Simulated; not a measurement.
A barrier at the coupled-cluster level

Start structure (SiNH5, closed shell), relaxed at PBE0-D4/def2-TZVP:

```tsv
atom	x (Å)	y (Å)	z (Å)
Si1	0.0917	-0.1767	1.3481
H2	-0.1765	-1.1619	-1.0067
N3	0.2034	-0.2792	-0.6825
H4	-1.4108	0.0643	1.2055
H5	0.4255	1.3109	1.2419
H6	1.1728	-0.2324	-0.9769
H7	-0.3060	0.4750	-1.1293
```

The step: SiH₂ + NH₃ → SiNH₅ ([NH2][SiH3]); bonds formed: Si1–H2; dative contacts that become bonds: Si1–N3; bonds broken: H2–N3. Basis: def2-TZVPP and def2-QZVPP; cores frozen in the correlated methods. Extrapolation: Hartree–Fock as exp(−7.88 √X), correlation as X^−2.97. Energies below are by CCSD(T) at an estimated basis limit (MP2 extrapolated from triple and quadruple zeta, plus CCSD(T) − MP2 in triple zeta).

Q: What are the electronic barrier and the energy of the step, from the start structure to the end structure? (To be estimated.)

A: Computed: Barrier 159.9 kJ/mol; step energy -155.3 kJ/mol (downhill); reverse barrier, their difference, 315.2 kJ/mol. Barrier and step energy count from the start structure, the reverse barrier from the end structure.

The saddle point: One imaginary mode of 1591i cm⁻¹.
```json
{"pair": "Si1–H2", "start (Å)": "2.57", "saddle (Å)": "1.62", "end (Å)": "1.49"}
{"pair": "Si1–N3", "start (Å)": "2.04", "saddle (Å)": "1.89", "end (Å)": "1.72"}
{"pair": "H2–N3", "start (Å)": "1.01", "saddle (Å)": "1.36", "end (Å)": "2.60"}
```

Zero-point energy (harmonic, PBE0-D4): ZPE is 141.7 kJ/mol at the start and 124.1 kJ/mol at the saddle, so the barrier goes from 159.9 to 142.3 kJ/mol.

First-order rate constant out of the start structure at 898 K by transition-state theory, with harmonic vibrational free energies alone and no tunnelling: ΔA‡ = 148.0 kJ/mol, so k = (kB T/h) exp(−ΔA‡/kB T) ≈ 10^5 s⁻¹ (an order of magnitude at best: rotation, the number of equivalent paths and anharmonicity are left out).

No T1 diagnostic of these runs exceeds 0.014. The restricted Hartree–Fock reference is unstable towards an unrestricted one at one or more of these structures.

Losses and insertions of silylenes and their heavier kin drive the gas-phase chemistry of silicon and germanium vapour deposition.

Labels in which every atom is bracketed show which atoms are joined, not bond orders.

For scale, one of the runs: CCSD(T)/def2-TZVPP, 143 basis functions, launched by `dft run in.yaml --threads 2 --pin off --events-out ev --progress --plain --max-ram 4352MiB`. Hardware: 2 CPU threads of an Arm Neoverse V2, shared host. Wall time 7 s; peak host memory 0.79 GiB.
